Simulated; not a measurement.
Input file:

```yaml
crystal:
  periodic: [false, false, false]
  atoms:
    - { symbol: Al, position_ang: [0.000495, -7.0e-06, -0.078475] }
    - { symbol: H, position_ang: [-0.001908, 0.000487, 1.575085] }
    - { symbol: H, position_ang: [1.385522, -0.001408, -0.892567] }
    - { symbol: H, position_ang: [-1.381957, 0.000748, -0.896897] }
    - { symbol: C, position_ang: [-0.000408, 1.8e-05, 3.529597] }
    - { symbol: H, position_ang: [-0.589255, -0.917627, 3.66972] }
    - { symbol: H, position_ang: [1.089333, -0.050473, 3.66462] }
    - { symbol: H, position_ang: [-0.501725, 0.968165, 3.670418] }
magnetization:
  spin_polarized: true
  initial_magnetization: 1
basis:
  gaussian: { orbitals: def2-SVP }
hamiltonian:
  xc: pbe
  dispersion: d4
phonons: {}
```

Command:

```bash
$ dft run input.yaml --threads 1 --pin off --max-ram 2048MiB --backend cpu --events-out ev --progress --plain --runs-dir out
```

Hardware: 1 thread of Arm Neoverse V2 (shared host).

Problem. Roughly how long does this run take, and how much memory?

Solution. 44 s, with a peak of 0.11 GiB, for 0 ionic steps.
